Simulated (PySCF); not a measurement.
**AlCl2 (SMILES [Cl][Al][Cl]): NEVPT2(3,3)/STO-3G**

Aim: the energy change on altering one bond length of AlCl2 at NEVPT2(3,3)/STO-3G, from 2 runs. 

Program for the calculation: PySCF 2.14.0.

7 further runs of the same task are left out: 7 set aside as unsound or not needed.

## Step 1: The molecule

AlCl2: 3 atoms, total charge 0, spin state doublet. As SMILES, `[Cl][Al][Cl]`. The coordinates come from a PBE0-D4/def2-TZVP relaxation.

Bond lengths: Cl1–Al2 2.102 Å, Al2–Cl3 2.102 Å. Angles: Cl1–Al2–Cl3 118.9°.

## Step 2: The energy at NEVPT2(3,3)/STO-3G

Contents of calc.py:

```python
import numpy
from pyscf import gto, scf, mp, mcscf, mrpt

system = gto.M(
    atom='Cl 1.374800 0.868300 0.838700; Al -0.432100 0.520700 -0.177200; Cl -0.953600 -1.453800 -0.674700',
    verbose=3,
    spin=1,
    basis='sto-3g',
    max_memory=1860,
    charge=0,
)

mf = scf.ROHF(system)
mf.conv_tol = 1e-10
mf.kernel()
if not mf.converged:
    mf = mf.newton().run(mf.mo_coeff, mf.mo_occ)

pt = mp.MP2(scf.addons.convert_to_uhf(mf)).run()
noons, natorbs = mcscf.addons.make_natural_orbitals(pt)
print('natural occupations', numpy.round(noons[:40], 4))
cas = mcscf.CASSCF(mf, 3, 3)
cas.fix_spin_(ss=0.75)
cas.natorb = True
cas.kernel(natorbs)
e_pt2 = mrpt.NEVPT(cas).kernel()
e_final = cas.e_tot + e_pt2
print('E(%s) = %.9f' % ('NEVPT2', e_final))
```

On the command line:

```sh
$ OMP_NUM_THREADS=1 python calc.py
```

Output:

```text
converged SCF energy = -1148.31076183896
E(UMP2) = -1148.3382707299  E_corr = -0.0275088909465405
E(SCS-UMP2) = -1148.33872001366  E_corr = -0.0279581747011562
natural occupations [2.     2.     2.     2.     2.     2.     2.     2.     2.     2.
 2.     1.9999 1.9998 1.9997 1.9995 1.9995 1.9994 1.999  1.9985 1.9984
 1.9969 1.9927 1.9918 1.0015 0.0092 0.0071 0.0071]
CASSCF energy = -1148.31684976161
CASCI E = -1148.31684976161  E(CI) = -2.33314448606188  S^2 = 0.7500000
Sr    (-1)',   E = -0.00021269823582
Si    (+1)',   E = -0.00108977416486
Sijrs (0)  ,   E = -0.00800370097886
Sijr  (+1) ,   E = -0.00617021742136
Srsi  (-1) ,   E = -0.00091783195695
Srs   (-2) ,   E = -0.00092933618019
Sij   (+2) ,   E = -0.00138557232840
Sir   (0)' ,   E = -0.00493515349438
Nevpt2 Energy = -0.023644284760817
E(NEVPT2) = -1148.340494046
```

It took 2.1 s on 1 thread of Arm Neoverse V2, shared host; peak memory 0.12 GiB.

## Step 3: The distorted shape, same level

Contents of input.xyz:

```xyz
3

Cl     1.479095     1.263183     0.938196
Al    -0.327805     0.915583    -0.077704
Cl    -0.953600    -1.453800    -0.674700
```

Contents of job.py:

```python
import numpy
from pyscf import gto, scf, mp, mcscf, mrpt

mol = gto.Mole()
mol.atom = 'input.xyz'
mol.spin = 1
mol.charge = 0
mol.max_memory = 1860
mol.basis = 'sto-3g'
mol.verbose = 3
mol.build()

calc0 = mol.ROHF()
calc0.conv_tol = 1e-10
calc0.kernel()
if not calc0.converged:
    calc0 = calc0.newton().run(calc0.mo_coeff, calc0.mo_occ)

pt = mp.MP2(scf.addons.convert_to_uhf(calc0)).run()
noons, natorbs = mcscf.addons.make_natural_orbitals(pt)
print('natural occupations', numpy.round(noons[:40], 4))
cas = mcscf.CASSCF(calc0, 3, 3)
cas.fix_spin_(ss=0.75)
cas.natorb = True
cas.kernel(natorbs)
e_pt2 = mrpt.NEVPT(cas).kernel()
e_final = cas.e_tot + e_pt2
print('E = %.10f Eh' % e_final)
```

On the command line:

```sh
$ OMP_NUM_THREADS=1 python job.py
```

Output:

```text
converged SCF energy = -1148.26744452565
E(UMP2) = -1148.29722354005  E_corr = -0.0297790144019364
E(SCS-UMP2) = -1148.29845343477  E_corr = -0.031008909122281
natural occupations [2.     2.     2.     2.     2.     2.     2.     2.     2.     2.
 2.     1.9999 1.9997 1.9997 1.9995 1.9994 1.9994 1.9993 1.999  1.9981
 1.9971 1.9913 1.9868 1.0027 0.0123 0.0084 0.0074]
CASSCF energy = -1148.27926891032
CASCI E = -1148.27926891032  E(CI) = -2.06386699113614  S^2 = 0.7500000
Sr    (-1)',   E = -0.00041555113131
Si    (+1)',   E = -0.00120639896481
Sijrs (0)  ,   E = -0.00768618515441
Sijr  (+1) ,   E = -0.00628509716721
Srsi  (-1) ,   E = -0.00101699485212
Srs   (-2) ,   E = -0.00177869175097
Sij   (+2) ,   E = -0.00136563960228
Sir   (0)' ,   E = -0.00336289633167
Nevpt2 Energy = -0.023117454954784
E = -1148.3023863653 Eh
```

It took 0.88 s on 1 thread of Arm Neoverse V2, shared host; peak memory 0.12 GiB.

## Step 4: Summary of results

Level: NEVPT2(3,3)/STO-3G.

| quantity | value |
| --- | --- |
| first shape: total energy | -1148.34049 Eh |
| first shape: dipole moment (Hartree–Fock density) | 4.17 D |
| distorted shape: total energy | -1148.30239 Eh |
| distorted shape: dipole moment (Hartree–Fock density) | 5.37 D |
| energy change with the Al2–Cl3 bond stretched from 2.102 to 2.522 Å | 1.037 eV |

In words: With the Al2–Cl3 bond stretched from 2.102 to 2.522 Å the energy rises by 1.04 eV (100 kJ/mol). The first shape isn't relaxed at this level, so the change isn't measured from a minimum. The minimal basis adds a large error of its own. Mulliken charges (distorted shape) of the mean-field density run from -0.54 on Cl3 to +1.00 on Al2; they depend strongly on the basis.
